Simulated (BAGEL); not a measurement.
# HF/STO-3G (density fitting with cc-pvqz-jkfit) run of C3H10NP (SMILES CP(C)(C)=N)

Aim: the vertical ionisation energy of C3H10NP at HF/STO-3G (density fitting with cc-pvqz-jkfit), from 2 runs. 

Program for the calculation: BAGEL 1.2.2.

3 further runs of the same task are left out: 3 set aside as unsound or not needed. Runs told in other sessions of the task aren't counted.

**1. The structure to begin with**

C3H10NP has 15 atoms, charge 0, and is taken as a singlet. SMILES: `CP(C)(C)=N`. The coordinates come from a PBE0-D4/def2-TZVP relaxation.

Bond lengths: C1–P2 1.821 Å, P2–C3 1.821 Å, P2–C4 1.800 Å, P2–N5 1.557 Å, C1–H6 1.092 Å, C1–H7 1.092 Å, C1–H8 1.091 Å, C3–H9 1.092 Å, C3–H10 1.091 Å, C3–H11 1.092 Å, C4–H12 1.091 Å, C4–H13 1.091 Å, C4–H14 1.091 Å, N5–H15 1.011 Å. Some angles: C1–P2–C3 102.4°, C1–P2–C4 104.7°, C1–P2–N5 118.0°, C3–P2–C4 104.7°, C3–P2–N5 118.0°, C4–P2–N5 107.7°, P2–C1–H6 109.0°, P2–C1–H7 112.3°, P2–C1–H8 108.6°, P2–C3–H9 109.0°.

**2. The energy at HF/STO-3G (density fitting with cc-pvqz-jkfit)**

File job.json:

```json
{ "bagel" : [

{
  "title" : "molecule",
  "basis" : "sto-3g",
  "df_basis" : "cc-pvqz-jkfit",
  "angstrom" : true,
  "geometry" : [
    { "atom" : "C", "xyz" : [   -1.617390,    0.188470,    0.317020 ] },
    { "atom" : "P", "xyz" : [    0.100190,    0.341500,   -0.267080 ] },
    { "atom" : "C", "xyz" : [    1.053810,    0.152060,    1.272220 ] },
    { "atom" : "C", "xyz" : [    0.407880,   -1.175430,   -1.185510 ] },
    { "atom" : "N", "xyz" : [    0.450250,    1.537900,   -1.200290 ] },
    { "atom" : "H", "xyz" : [   -1.860440,    1.052310,    0.939680 ] },
    { "atom" : "H", "xyz" : [   -1.778920,   -0.722680,    0.897680 ] },
    { "atom" : "H", "xyz" : [   -2.281940,    0.192170,   -0.548560 ] },
    { "atom" : "H", "xyz" : [    0.868540,    1.015650,    1.914770 ] },
    { "atom" : "H", "xyz" : [    2.116300,    0.131260,    1.024150 ] },
    { "atom" : "H", "xyz" : [    0.787840,   -0.757150,    1.816300 ] },
    { "atom" : "H", "xyz" : [    0.182960,   -2.059590,   -0.587070 ] },
    { "atom" : "H", "xyz" : [    1.455280,   -1.192510,   -1.488920 ] },
    { "atom" : "H", "xyz" : [   -0.211330,   -1.170900,   -2.083270 ] },
    { "atom" : "H", "xyz" : [    0.326970,    2.466920,   -0.821150 ] }
  ]
},
{
  "title" : "hf"
},
{
  "title" : "print",
  "file" : "orbitals.molden",
  "orbitals" : true
}

]}
```

Started as:

```console
$ BAGEL_NUM_THREADS=1 BAGEL job.json > job.out
```

Standard output:

```text
* using 1 threads per process

  ===============================================================
  ===============================================================

  *** Geometry ***

  { "atom" : "C", "xyz" : [     -3.056424,      0.356157,      0.599081 ] },
  { "atom" : "P", "xyz" : [      0.189332,      0.645341,     -0.504708 ] },
  { "atom" : "C", "xyz" : [      1.991412,      0.287352,      2.404147 ] },
  { "atom" : "C", "xyz" : [      0.770781,     -2.221241,     -2.240289 ] },
  { "atom" : "N", "xyz" : [      0.850849,      2.906210,     -2.268219 ] },
  { "atom" : "H", "xyz" : [     -3.515722,      1.988578,      1.775738 ] },
  { "atom" : "H", "xyz" : [     -3.361672,     -1.365667,      1.696369 ] },
  { "atom" : "H", "xyz" : [     -4.312242,      0.363149,     -1.036628 ] },
  { "atom" : "H", "xyz" : [      1.641303,      1.919300,      3.618391 ] },
  { "atom" : "H", "xyz" : [      3.999227,      0.248045,      1.935363 ] },
  { "atom" : "H", "xyz" : [      1.488802,     -1.430806,      3.432310 ] },
  { "atom" : "H", "xyz" : [      0.345744,     -3.892061,     -1.109402 ] },
  { "atom" : "H", "xyz" : [      2.750081,     -2.253517,     -2.813651 ] },
  { "atom" : "H", "xyz" : [     -0.399356,     -2.212680,     -3.936810 ] },
  { "atom" : "H", "xyz" : [      0.617884,      4.661803,     -1.551749 ] },

  Number of auxiliary basis functions:     1082

  Since a DF basis is specified, we compute 2- and 3-index integrals:
    o Being stored without compression. Storage requirement is 0.013 GB

  Number of basis functions:       39
  Number of electrons      :       50

    * METHOD: MOLECULE                             1.52

  *** RHF ***

  === Nuclear Repulsion ===
   259.4875273337

      * DIIS with orbital gradients will be used.

  === RHF iteration (sto-3g) ===
      0       -508.46208526          0.01434682           0.11
      1       -508.55985177          0.00686169           0.11
      2       -508.58664550          0.00103098           0.12
      3       -508.58758410          0.00022236           0.11
      4       -508.58765698          0.00008567           0.12
      5       -508.58767125          0.00001320           0.11
      6       -508.58767155          0.00000492           0.12
      7       -508.58767160          0.00000149           0.11
      8       -508.58767160          0.00000036           0.13
      9       -508.58767160          0.00000010           0.11
     10       -508.58767160          0.00000002           0.12
     11       -508.58767160          0.00000001           0.11
    * SCF iteration converged.

    * Permanent dipole moment:
           (    0.434727,     1.058635,    -1.174726) a.u.

    * METHOD: HF                                   1.63

    * METHOD: PRINT                                0.00

  ===============================================================
```

Wall time 3.3 s (1 thread of Arm Neoverse V1, shared host); peak memory 0.12 GiB.

**3. The doublet cation at the same level**

File hf.json:

```json
{ "bagel": [

{
  "title": "molecule",
  "basis": "sto-3g",
  "df_basis": "cc-pvqz-jkfit",
  "angstrom": true,
  "geometry": [
    { "atom": "C", "xyz": [      -1.617390,       0.188470,       0.317020 ] },
    { "atom": "P", "xyz": [       0.100190,       0.341500,      -0.267080 ] },
    { "atom": "C", "xyz": [       1.053810,       0.152060,       1.272220 ] },
    { "atom": "C", "xyz": [       0.407880,      -1.175430,      -1.185510 ] },
    { "atom": "N", "xyz": [       0.450250,       1.537900,      -1.200290 ] },
    { "atom": "H", "xyz": [      -1.860440,       1.052310,       0.939680 ] },
    { "atom": "H", "xyz": [      -1.778920,      -0.722680,       0.897680 ] },
    { "atom": "H", "xyz": [      -2.281940,       0.192170,      -0.548560 ] },
    { "atom": "H", "xyz": [       0.868540,       1.015650,       1.914770 ] },
    { "atom": "H", "xyz": [       2.116300,       0.131260,       1.024150 ] },
    { "atom": "H", "xyz": [       0.787840,      -0.757150,       1.816300 ] },
    { "atom": "H", "xyz": [       0.182960,      -2.059590,      -0.587070 ] },
    { "atom": "H", "xyz": [       1.455280,      -1.192510,      -1.488920 ] },
    { "atom": "H", "xyz": [      -0.211330,      -1.170900,      -2.083270 ] },
    { "atom": "H", "xyz": [       0.326970,       2.466920,      -0.821150 ] }
  ]
},

{
  "title": "uhf",
  "charge": 1,
  "nopen": 1
},

{
  "title": "print",
  "file": "orbitals.molden",
  "orbitals": true
}

]}
```

Started as:

```console
$ BAGEL_NUM_THREADS=1 BAGEL hf.json > hf.out
```

Standard output:

```text
* using 1 threads per process

  ===============================================================
  ===============================================================

  *** Geometry ***

  { "atom" : "C", "xyz" : [     -3.056424,      0.356157,      0.599081 ] },
  { "atom" : "P", "xyz" : [      0.189332,      0.645341,     -0.504708 ] },
  { "atom" : "C", "xyz" : [      1.991412,      0.287352,      2.404147 ] },
  { "atom" : "C", "xyz" : [      0.770781,     -2.221241,     -2.240289 ] },
  { "atom" : "N", "xyz" : [      0.850849,      2.906210,     -2.268219 ] },
  { "atom" : "H", "xyz" : [     -3.515722,      1.988578,      1.775738 ] },
  { "atom" : "H", "xyz" : [     -3.361672,     -1.365667,      1.696369 ] },
  { "atom" : "H", "xyz" : [     -4.312242,      0.363149,     -1.036628 ] },
  { "atom" : "H", "xyz" : [      1.641303,      1.919300,      3.618391 ] },
  { "atom" : "H", "xyz" : [      3.999227,      0.248045,      1.935363 ] },
  { "atom" : "H", "xyz" : [      1.488802,     -1.430806,      3.432310 ] },
  { "atom" : "H", "xyz" : [      0.345744,     -3.892061,     -1.109402 ] },
  { "atom" : "H", "xyz" : [      2.750081,     -2.253517,     -2.813651 ] },
  { "atom" : "H", "xyz" : [     -0.399356,     -2.212680,     -3.936810 ] },
  { "atom" : "H", "xyz" : [      0.617884,      4.661803,     -1.551749 ] },

  Number of auxiliary basis functions:     1082

  Since a DF basis is specified, we compute 2- and 3-index integrals:
    o Being stored without compression. Storage requirement is 0.013 GB

  Number of basis functions:       39
  Number of electrons      :       50

    * METHOD: MOLECULE                             1.51

  *** Open-shell HF ***

  === Nuclear Repulsion ===
   259.4875273337

      * DIIS with orbital gradients will be used.

  === UHF iteration (sto-3g) ===
      0       -508.36702605          0.02578519           0.22
      1       -508.47854961          0.00873103           0.23
      2       -508.49362066          0.00291210           0.22
      3       -508.49543645          0.00097531           0.22
      4       -508.49588951          0.00012527           0.21
      5       -508.49592263          0.00003894           0.21
      6       -508.49593772          0.00001201           0.21
      7       -508.49594126          0.00000634           0.22
      8       -508.49594283          0.00000292           0.22
      9       -508.49594311          0.00000059           0.23
     10       -508.49594312          0.00000015           0.23
     11       -508.49594313          0.00000007           0.22
     12       -508.49594313          0.00000004           0.21
     13       -508.49594313          0.00000002           0.21
     14       -508.49594313          0.00000002           0.21
     15       -508.49594313          0.00000001           0.21
     16       -508.49594313          0.00000001           0.22
     17       -508.49594313          0.00000001           0.22
    * SCF iteration converged.

    * S^2 (UHF) is 0.7595

    * Permanent dipole moment:
           (    0.232621,    -0.281894,    -0.660791) a.u.

    * METHOD: UHF                                  4.17

    * METHOD: PRINT                                0.00

  ===============================================================
```

It took 6 s on 1 thread of Arm Neoverse V1, shared host; peak memory 0.12 GiB.

**4. Outcome**

At HF/STO-3G (density fitting with cc-pvqz-jkfit):

| quantity | value |
| --- | --- |
| singlet C3H10NP: total energy | -508.58767 Eh |
| singlet C3H10NP: dipole moment | 4.17 D |
| singlet C3H10NP: HOMO energy | -5.03 eV |
| singlet C3H10NP: LUMO energy | 12.70 eV |
| singlet C3H10NP: HOMO–LUMO gap | 17.72 eV |
| doublet cation: total energy | -508.49594 Eh |
| doublet cation: ⟨S²⟩ | 0.759 |
| vertical ionisation energy (to the doublet cation), in doubt | 2.496 eV |

Removing an electron at fixed nuclei costs 2.50 eV (241 kJ/mol). The negative HOMO energy of the first species, 5.03 eV, lies 2.53 eV above that difference. This ionisation energy lies far from the orbital energy or is small for a neutral ground state: the minimal basis may be the cause, the hole may sit in another orbital, or the first species is not in its lowest state. In a minimal basis such a difference can be off by several eV, whatever the method.
